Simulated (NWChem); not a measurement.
# trifluoromethane (CHF3); SMILES FC(F)F

Program: NWChem. Geometry: optimised at PBE0/def2-SVP. Ions are spin-unrestricted doublets at the neutral geometry; other ion states weren't tried.

| level | vertical ionisation energy, ΔSCF (eV) | −ε(HOMO) (eV) | ΔSCF minus −ε(HOMO) (eV) |
|---|---|---|---|
| B3LYP/def2-TZVP | 14.29 | 11.06 | 3.23 |
| PBE/def2-TZVP | 13.61 | 9.38 | 4.23 |
| PBE0/def2-TZVP | 14.27 | 11.28 | 2.99 |
| M06-2X/def2-TZVP | 14.81 | 13.14 | 1.67 |
